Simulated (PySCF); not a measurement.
Species: 3-chloropropanoic acid, C3H5ClO2.
SMILES: `O=C(O)CCCl`

The calculation used PySCF 2.14.0, density-fitted response routines, TDDFT B3LYP/def2-SVPD, vertical, gas phase, core orbitals frozen in the response. Isolated species at its PBE0-D3(BJ)/def2-SVP geometry (one conformer only). Torsions of this conformer, `[O:1]=[C:2]([OH:3])[CH2:4][CH2:5][Cl:6]`: O1–C2–C4–C5 -3°, C2–C4–C5–Cl6 179°, H–O3–C2–O1 0°.

Computed states:

| state | E (eV) | f |
| --- | --- | --- |
| S1 | 5.88 | 0.0001 |
| S2 | 7.03 | 0.0016 |
| S3 | 7.12 | 0.0010 |
| S4 | 7.22 | 0.050 |
| S5 | 7.28 | 0.0007 |
| S6 | 7.36 | 0.024 |

Broadening: Gaussians 0.25 eV wide at half height, area fixed by f = 4.319×10⁻⁹ ∫ε dν̃. The width is an assumption, not a result. The curve ends short of the highest state used, and states not computed would add to its high-energy end.

(1) What does the envelope look like, and where are its maxima?

Results:

(1) 
λ (nm), ε (L mol⁻¹ cm⁻¹) and a bar:
```
    183.5          7 ########################
    185.3          1 ####
    187.1          0 
    189.0          0 
    190.8          0 
    192.6          0 
    194.4          0 
    196.2          0 
    198.0          0 
    199.9          0 
    201.7          0 #
    203.5          1 ####
    205.3          3 #########
    207.1          5 ##################
    209.0          8 ##########################
    210.8          9 ##############################
    212.6          8 ###########################
    214.4          6 ####################
    216.2          3 ############
    218.0          2 ######
    219.9          1 ##
    221.7          0 #
    223.5          0 
    225.3          0
```

Maxima: 211 nm (5.88 eV), ε about 8.6, made up of S1 (100%) (ε in L mol⁻¹ cm⁻¹; maxima over ε = 5, shares over 10%). At its high-energy end, 6.76 eV, the curve is still rising (ε about 7.5, from S2).

Cost: the TDDFT B3LYP/def2-SVPD run behind this (11 atoms in its input) took 32 s of wall time on one thread (processor not recorded).
